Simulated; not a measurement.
A made-up structure of C$_{2}$H$_{3}$ClF (charge +1), singlet:

```xyz
7
angstrom
C 0.0073 0.6749 0.1121
C 0.0068 -0.7528 -0.1203
F 1.0869 -1.3877 0.0500
Cl -1.2786 -1.6327 -0.5896
H 0.3636 0.8485 1.1393
H 0.7783 1.1199 -0.5361
H -2.0194 -2.5683 -1.1768
```

It is relaxed with PBE-D4/def2-SVP and then PBE0-D4/def2-TZVP. Atoms count as bonded within 1.22 times the sum of their covalent radii (H–H: 0.88 Å). The end point is not checked to be a true minimum.

(1) Does its bonding change? (A judgement: the text doesn't fix the answer.)

Results:

(1) Computed: No: no bond forms or breaks.

Where it ends: The first stage lowers the energy by 5.02 eV in 14 steps. It ends as C₂H₃ClF ([CH2][C]([F])[ClH]), total charge +1:
```xyz
7
angstrom
C 0.2898 0.4598 0.0554
C -0.0292 -0.8047 0.1470
F 0.5339 -1.7999 0.7366
Cl -1.5987 -1.3562 -0.5978
H 1.1928 0.7943 0.5570
H -0.3092 1.1675 -0.4997
H -1.1347 -2.1590 -1.5197
```

Labels in which every atom is bracketed show which atoms are joined, not bond orders.

For scale, one of the runs: PBE0-D4/def2-TZVP relaxation, 148 basis functions, launched by `dft run in.yaml --threads 2 --pin off --events-out ev --progress --plain --max-ram 4352MiB`. Hardware: 2 CPU threads of an Arm Neoverse V2, shared host. Wall time about 20 s.
